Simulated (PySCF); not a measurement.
All of these have the formula C4H3N. Theory: PySCF 2.14.0, density-fitted response routines, TDDFT CAM-B3LYP/def2-SVPD, vertical, gas phase, core orbitals frozen in the response. Geometries: PBE0-D3(BJ)/def2-SVP; one conformer of each isolated species. Triplets are in the Tamm–Dancoff approximation.

A. `C#CCC#N`
B. `[C-]#[N+]CC#C`
C. `C#CC1=NC1`

Lowest singlet levels (six at most, fewer where fewer were computed) with oscillator strengths:

1. 4.34 eV (f 0.000); 5.47 eV (f 0.095); 5.65 eV (f 0.000); 6.35 eV (f 0.000); 6.96 eV (f 0.083); 7.74 eV (f 0.306); T1 3.51 eV
2. 6.38 eV (f 0.000); 6.79 eV (f 0.002); 6.93 eV (f 0.000); 7.75 eV (f 0.017); 7.95 eV (f 0.006); 7.99 eV (f 0.038); T1 5.31 eV
3. 6.49 eV (f 0.000); 6.80 eV (f 0.002); 6.86 eV (f 0.000); 7.62 eV (f 0.004); 7.75 eV (f 0.019); 7.85 eV (f 0.043); T1 5.34 eV

**Question.** Which spectrum belongs to which structure?

**Answer.** 1 = C, 2 = B, 3 = A.
- A: S1 at 6.49 eV, HOMO→LUMO+1 (47%), HOMO→LUMO (20%), HOMO-1→LUMO+2 (11%); Löwdin shares by element: HOMO carbon 87% or more; LUMO carbon 68% (atoms not listed hold the other 32%); HOMO -9.90 and LUMO 0.82 eV; point group Cs, 2 of its 6 listed states under f = 0.0005.
- B: S1 at 6.38 eV, HOMO→LUMO+1 (42%), HOMO→LUMO (31%), HOMO→LUMO+4 (14%); Löwdin shares by element: HOMO carbon 86% or more; LUMO carbon 55% or more, hydrogen 12% or more (atoms not listed hold the other 33%); HOMO -9.85 and LUMO 0.90 eV; point group Cs, 2 of its 6 listed states under f = 0.0005.
- C: S1 at 4.34 eV, HOMO→LUMO (98%); Löwdin shares by element: HOMO carbon 52% or more, nitrogen 31% (atoms not listed hold the other 17%); LUMO carbon 63% or more, nitrogen 28%; HOMO -9.30 and LUMO -0.73 eV; point group Cs, 3 of its 6 listed states under f = 0.0005.
A and B have S1 within 0.12 eV of each other; their strongest listed levels stand at 7.85 eV (f 0.043) and 7.99 eV (f 0.038).

Run times: 3 timed runs behind this (TDDFT CAM-B3LYP/def2-SVPD; inputs of 8 atoms) took 24 to 46 s of wall time each, on one thread of Arm Neoverse V1 (where recorded). Some hosts were shared with other jobs, which can slow a run.
